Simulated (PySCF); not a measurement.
An unknown gives this computed stick spectrum. Method: TDDFT CAM-B3LYP/def2-SVPD, vertical, gas phase, core orbitals frozen in the response (PySCF). Geometries: PBE0-D3(BJ)/def2-SVP, one conformer each.

```csv
state,ν̃ (cm⁻¹),f,"main configurations (H = HOMO, L = LUMO)"
S1,45160,0.0001,"H→L (77%), H→L+3 (9%), H→L+1 (8%)"
S2,58350,0.050,"H→L+1 (83%), H→L (9%)"
S3,60230,0.0000,"H→L+2 (74%), H→L+3 (10%)"
S4,64910,0.042,H→L+4 (97%)
S5,65800,0.0005,"H→L+3 (61%), H→L+2 (20%)"
S6,66810,0.036,"H→L+5 (51%), H→L+9 (20%), H→L+3 (11%)"
S7,67940,0.027,"H-1→L (55%), H→L+7 (27%)"
S8,72950,0.137,"H→L+7 (53%), H-1→L (31%)"
S9,73570,0.030,"H→L+6 (31%), H→L+9 (22%), H→L+8 (21%)"
S10,74070,0.0003,"H→L+8 (40%), H→L+9 (30%), H→L+5 (13%)"
```

Triplets computed (Tamm–Dancoff): 5.05, 6.58, 7.06, 7.16 eV.

Orbital energies (eV): HOMO-3 -12.11, HOMO-2 -11.92, HOMO-1 -11.19, HOMO -8.88, LUMO 0.79, LUMO+1 1.43, LUMO+2 1.60.

Question: Which structure fits?
A. `C#C[C@@H]1C[C@@H]2C[C@@H]21`
B. `C1=C[C@H]2C=C[C@@H]1C2`
C. `CCSC(F)(F)F`

Answer: C. Its S1 lies at 5.60 eV; the nearest of the others has S1 at 5.21 eV. S1 is HOMO→LUMO (77%), HOMO→LUMO+3 (9%), HOMO→LUMO+1 (8%). Löwdin shares by element: HOMO sulfur 71%, carbon 17% or more; LUMO sulfur 43%, carbon 30% (atoms not listed hold the other 27%). At the same level the other candidates give, for their lowest levels:
- `C#C[C@@H]1C[C@@H]2C[C@@H]21`: 6.39 eV (f 0.000); 6.64 eV (f 0.004); 6.65 eV (f 0.001); 7.43 eV (f 0.009); 7.56 eV (f 0.054); HOMO -8.88, LUMO 1.43 eV
- `C1=C[C@H]2C=C[C@@H]1C2`: 5.21 eV (f 0.000); 6.09 eV (f 0.027); 6.53 eV (f 0.017); 7.08 eV (f 0.182); 7.08 eV (f 0.038); T1 3.53 eV; HOMO -7.81, LUMO 0.75 eV

Conformer computed: `[CH3:1][CH2:2][S:3][C:4]([F:5])([F:6])[F:7]`: C1–C2–S3–C4 179°, C2–S3–C4–F5 -59°.

Cost: 3 timed runs behind this (TDDFT CAM-B3LYP/def2-SVPD; inputs of 12 to 15 atoms) needed 64 to 86 s of wall time each, on one thread (processor not recorded).
